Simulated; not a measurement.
Program: an electronic-structure code.

Input file:

```yaml
crystal:
  periodic: [false, false, false]
  atoms:
    - { symbol: Si, position_ang: [0.407095, 0.008803, 0.033343] }
    - { symbol: C, position_ang: [0.860163, 0.004821, 1.855331] }
    - { symbol: H, position_ang: [-0.046203, -0.09183, 2.485705] }
    - { symbol: H, position_ang: [1.534445, -0.848254, 2.078197] }
    - { symbol: H, position_ang: [1.380225, 0.943346, 2.132716] }
    - { symbol: H, position_ang: [1.628765, 0.15652, -0.829178] }
    - { symbol: Cl, position_ang: [-0.85754, 1.623243, -0.369466] }
    - { symbol: H, position_ang: [-0.319848, -1.249948, -0.347647] }
basis:
  gaussian: { orbitals: def2-SVP }
hamiltonian:
  xc: pbe
  dispersion: d4
neb:
  order_check: false
  images: 0
  f_tol: 0.2
  max_iterations: 8
  final_atoms:
    - { symbol: Si, position_ang: [0.13661125, 0.07569537, -1.07554536] }
    - { symbol: C, position_ang: [1.25062309, -0.01926936, 1.81441628] }
    - { symbol: H, position_ang: [0.18717194, -0.25865956, 1.99053312] }
    - { symbol: H, position_ang: [1.89877399, -0.72553658, 2.36502999] }
    - { symbol: H, position_ang: [1.45849558, 1.0239908, 2.11301468] }
    - { symbol: H, position_ang: [1.50536603, -0.11705587, 0.72692494] }
    - { symbol: Cl, position_ang: [-1.12465689, 1.64069675, -0.40816613] }
    - { symbol: H, position_ang: [-0.72528298, -1.07316056, -0.48720652] }
  initial_path:
    images:
      - { positions_ang: [[0.407095, 0.008803, 0.033343], [0.860163, 0.004821, 1.855331], [-0.046203, -0.09183, 2.485705], [1.534445, -0.848254, 2.078197], [1.380225, 0.943346, 2.132716], [1.628765, 0.15652, -0.829178], [-0.85754, 1.623243, -0.369466], [-0.319848, -1.249948, -0.347647]] }
      - { positions_ang: [[0.30697239, 0.00918976, 0.02375534], [0.93349381, 0.00115881, 1.82100886], [0.00310229, -0.14957448, 2.38364211], [1.63033945, -0.81755871, 2.0801771], [1.38093478, 0.95902275, 2.125025], [1.63241538, 0.11903442, -0.5538144], [-0.89080691, 1.65666167, -0.45255991], [-0.40934919, -1.2312332, -0.38823311]] }
      - { positions_ang: [[0.20684978, 0.00957651, 0.01416768], [1.00682462, -0.00250339, 1.78668672], [0.05240759, -0.20731897, 2.28157922], [1.7262339, -0.78686342, 2.0821572], [1.38164456, 0.9746995, 2.117334], [1.63606576, 0.08154883, -0.27845079], [-0.92407383, 1.69008033, -0.53565382], [-0.49885038, -1.21251841, -0.42881921]] }
      - { positions_ang: [[0.10672716, 0.00996327, 0.00458002], [1.08015542, -0.00616558, 1.75236458], [0.10171288, -0.26506345, 2.17951633], [1.82212835, -0.75616814, 2.0841373], [1.38235434, 0.99037626, 2.10964301], [1.63971615, 0.04406325, -0.00308719], [-0.95734074, 1.723499, -0.61874773], [-0.58835157, -1.19380361, -0.46940532]] }
      - { positions_ang: [[0.00660455, 0.01035003, -0.00500764], [1.15348623, -0.00982778, 1.71804244], [0.15101818, -0.32280794, 2.07745345], [1.91802281, -0.72547285, 2.0861174], [1.38306413, 1.00605301, 2.10195201], [1.64336653, 0.00657767, 0.27227641], [-0.99060766, 1.75691767, -0.70184165], [-0.67785277, -1.17508881, -0.50999142]] }
      - { positions_ang: [[0.03910623, 0.02668637, -0.27264207], [1.17777045, -0.01218817, 1.7421359], [0.16005662, -0.30677084, 2.05572336], [1.9132106, -0.72548878, 2.15584555], [1.40192199, 1.01053746, 2.10471768], [1.6088664, -0.02433072, 0.38593854], [-1.02411997, 1.72786244, -0.62842277], [-0.68971032, -1.14960675, -0.5042952]] }
      - { positions_ang: [[0.0716079, 0.0430227, -0.5402765], [1.20205466, -0.01454857, 1.76622936], [0.16909506, -0.29073375, 2.03399328], [1.9083984, -0.72550471, 2.2255737], [1.42077985, 1.01502191, 2.10748334], [1.57436628, -0.0552391, 0.49960067], [-1.05763227, 1.69880721, -0.55500389], [-0.70156788, -1.12412469, -0.49859897]] }
      - { positions_ang: [[0.10410957, 0.05935904, -0.80791093], [1.22633887, -0.01690896, 1.79032282], [0.1781335, -0.27469665, 2.0122632], [1.90358619, -0.72552065, 2.29530184], [1.43963772, 1.01950636, 2.11024901], [1.53986615, -0.08614749, 0.6132628], [-1.09114458, 1.66975198, -0.48158501], [-0.71342543, -1.09864263, -0.49290274]] }
      - { positions_ang: [[0.13661125, 0.07569537, -1.07554536], [1.25062309, -0.01926936, 1.81441628], [0.18717194, -0.25865956, 1.99053312], [1.89877399, -0.72553658, 2.36502999], [1.45849558, 1.0239908, 2.11301468], [1.50536603, -0.11705587, 0.72692494], [-1.12465689, 1.64069675, -0.40816613], [-0.72528298, -1.07316056, -0.48720652]] }
```

Command:

```bash
$ dft run input.yaml --threads 1 --pin off --max-ram 2048MiB --backend cpu --events-out ev --progress --plain --runs-dir out
```

Problem. Does this input run?

Solution. The input was rejected before any iteration.

```
Error: 2 input errors — fix all and re-run
  1. invalid value for `neb.images`: must be ≥ 1; got 0
  2. invalid value for `neb.initial_path`: its number of entries is 9 where neb.images is 0 — a listed band holds both endpoints and every movable image in path order, neb.images + 2 = 2 entries, and is never re-spaced: set neb.images to 7, or list 2 entries
```

Time and hardware: the PBE-D4/def2-SVP path search behind this (8 atoms in its input) lasted 0.04 s of wall time on one thread of Intel Xeon Platinum 8175M (Skylake/Cascade Lake). The host was shared with other jobs. The program was a development build.
